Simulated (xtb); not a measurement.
**GFN2-xTB run of CHN3O (SMILES c1nnon1)**

What is the energy change on altering one bond length of CHN3O at GFN2-xTB? 

Program for the calculation: xtb 6.7.1.

5 further runs of the same task are left out: 5 set aside as unsound or not needed.

## (1) The molecule

CHN3O: 6 atoms, total charge 0, spin state singlet. SMILES: `c1nnon1`. Geometry: relaxed at GFN2-xTB.

Bond lengths: C1–N2 1.362 Å, N2–N3 1.246 Å, N3–O4 1.352 Å, C1–N5 1.302 Å, O4–N5 1.328 Å, C1–H6 1.068 Å. Angles: C1–N2–N3 107.2°, N2–C1–N5 110.3°, N2–N3–O4 108.8°, N3–O4–N5 109.0°, C1–N5–O4 104.8°, N2–C1–H6 124.6°, N5–C1–H6 125.1°.

## (2) Energy and forces at GFN2-xTB

input.xyz

```xyz
6

C      0.08287     0.59949     0.41847
N      0.23950    -0.69903     0.79979
N      0.00937    -1.40589    -0.20006
O     -0.29771    -0.59999    -1.24157
N     -0.24805     0.66431    -0.83884
H      0.21402     1.44111     1.06220
```

Command:

```
$ xtb input.xyz -u 0 --grad --json -P 1 | tee run.log
```

What it wrote:

```text
* xtb version 6.7.1
[...]
          :  # basis functions                  21          :
[...]
          :  # electrons                        26          :
[...]
          :  Hamiltonian                  GFN2-xTB          :
[...]
          :  net charge                          0          :
          :  unpaired electrons                  0          :
[...]
   *** convergence criteria satisfied after 11 iterations ***
[...]
         ::                     SUMMARY                     ::
         :::::::::::::::::::::::::::::::::::::::::::::::::::::
         :: total energy             -15.373400889217 Eh    ::
         :: gradient norm              0.000571357440 Eh/a0 ::
         :: HOMO-LUMO gap              3.350423143358 eV    ::
         ::.................................................::
         :: SCC energy               -15.486360812749 Eh    ::
         :: -> isotropic ES            0.005601284995 Eh    ::
         :: -> anisotropic ES          0.014037652448 Eh    ::
         :: -> anisotropic XC          0.020161851918 Eh    ::
         :: -> dispersion             -0.002975464320 Eh    ::
         :: repulsion energy           0.112959923532 Eh    ::
         :: add. restraining           0.000000000000 Eh    ::
         :: total charge               0.000000000000 e     ::
         :::::::::::::::::::::::::::::::::::::::::::::::::::::
[...]
        13        2.0000           -0.4489879             -12.2176 (HOMO)
        14                         -0.3258621              -8.8672 (LUMO)
[...]
     #   Z          covCN         q      C6AA      α(0)
     1   6 C        3.000     0.120    25.353     8.260
     2   7 N        1.964    -0.126    24.496     7.340
     3   7 N        2.135     0.039    21.034     6.805
     4   8 O        1.932    -0.022    14.744     5.186
     5   7 N        1.932    -0.083    23.595     7.202
     6   1 H        0.927     0.072     2.062     2.245
[...]
     #   Z sym  total        # sym  WBO       # sym  WBO       # sym  WBO
 ---------------------------------------------------------------------------
     1   6 C    3.967 --     5 N    1.613     2 N    1.279     6 H    0.963
     2   7 N    3.097 --     3 N    1.644     1 C    1.279     4 O    0.135
     3   7 N    3.041 --     2 N    1.644     4 O    1.145     5 N    0.208
     4   8 O    2.541 --     5 N    1.170     3 N    1.145     2 N    0.135
     5   7 N    3.030 --     1 C    1.613     4 O    1.170     3 N    0.208
     6   1 H    0.995 --     1 C    0.963
 ---------------------------------------------------------------------------
[...]
molecular dipole:
                 x           y           z       tot (Debye)
 q only:        0.043       0.315       0.217
   full:        0.049       0.596       0.289       1.688
molecular quadrupole (traceless):
[...]
          | TOTAL ENERGY              -15.373400889217 Eh   |
          | GRADIENT NORM               0.000571357440 Eh/α |
          | HOMO-LUMO GAP               3.350423143358 eV   |
           -------------------------------------------------
[...]
```

Standard error:

```text
normal termination of xtb
```

Wall time 0.034 s (1 thread of Intel Xeon Platinum 8488C (Sapphire Rapids), shared host).

## (3) The distorted shape, same level

input.inp

```
$chrg 0
$spin 0
$end
```

coord

```
$coord angs
     0.0172950     0.1786800     0.0966050  C
     0.1739250    -1.1198400     0.4779250  N
    -0.0562050    -1.8267000    -0.5219250  N
    -0.3632850    -1.0208000    -1.5634350  O
    -0.3136250     0.2435000    -1.1607050  N
     0.2140200     1.4411100     1.0622000  H
$end
```

Command:

```
$ xtb --grad -I input.inp -- coord | tee run.log
```

What it wrote, shortened:

```text
* xtb version 6.7.1
[...]
          :  # basis functions                  21          :
[...]
          :  # electrons                        26          :
[...]
          :  Hamiltonian                  GFN2-xTB          :
[...]
          :  net charge                          0          :
          :  unpaired electrons                  0          :
[...]
   *** convergence criteria satisfied after 11 iterations ***
[...]
         ::                     SUMMARY                     ::
         :::::::::::::::::::::::::::::::::::::::::::::::::::::
         :: total energy             -15.299318046608 Eh    ::
         :: gradient norm              0.117447734318 Eh/a0 ::
         :: HOMO-LUMO gap              3.333271661558 eV    ::
         ::.................................................::
         :: SCC energy               -15.392721598396 Eh    ::
         :: -> isotropic ES            0.005246142296 Eh    ::
         :: -> anisotropic ES          0.015293488487 Eh    ::
         :: -> anisotropic XC          0.023027521276 Eh    ::
         :: -> dispersion             -0.003201610164 Eh    ::
         :: repulsion energy           0.093403551788 Eh    ::
         :: add. restraining           0.000000000000 Eh    ::
         :: total charge               0.000000000000 e     ::
         :::::::::::::::::::::::::::::::::::::::::::::::::::::
[...]
        13        2.0000           -0.4475000             -12.1771 (HOMO)
        14                         -0.3250045              -8.8438 (LUMO)
[...]
molecular dipole:
                 x           y           z       tot (Debye)
 q only:        0.044       0.318       0.223
   full:        0.052       0.599       0.298       1.706
molecular quadrupole (traceless):
[...]
          | TOTAL ENERGY              -15.299318046608 Eh   |
          | GRADIENT NORM               0.117447734318 Eh/α |
          | HOMO-LUMO GAP               3.333271661558 eV   |
           -------------------------------------------------
[...]
```

Standard error:

```text
normal termination of xtb
```

Run time: 0.038 s. Hardware: 1 thread of Intel Xeon Platinum 8488C (Sapphire Rapids), shared host.

## (4) Outcome

Level: GFN2-xTB.

```
                                                         quantity         value
                                        first shape: total energy  -15.37340 Eh
                                       first shape: dipole moment        1.69 D
                                         first shape: HOMO energy     -12.22 eV
                                         first shape: LUMO energy      -8.87 eV
                                       first shape: HOMO–LUMO gap       3.35 eV
                                   first shape: dispersion energy  -7.81 kJ/mol
                            first shape: largest force on an atom    0.019 eV/Å
                      first shape: mean polarisability (D4 model)    37.0 bohr³
                                    distorted shape: total energy  -15.29932 Eh
                                   distorted shape: dipole moment        1.71 D
                                     distorted shape: HOMO energy     -12.18 eV
                                     distorted shape: LUMO energy      -8.84 eV
                                   distorted shape: HOMO–LUMO gap       3.33 eV
                               distorted shape: dispersion energy  -8.41 kJ/mol
                        distorted shape: largest force on an atom    4.726 eV/Å
                  distorted shape: mean polarisability (D4 model)    39.3 bohr³
energy change with the C1–H6 bond stretched from 1.068 to 1.602 Å      2.016 eV
```

With the C1–H6 bond stretched from 1.068 to 1.602 Å the energy rises by 2.02 eV (46 kcal/mol). Mulliken charges (first shape) run from -0.13 on N2 to +0.12 on C1. Mulliken charges (distorted shape) run from -0.12 on N2 to +0.12 on C1.
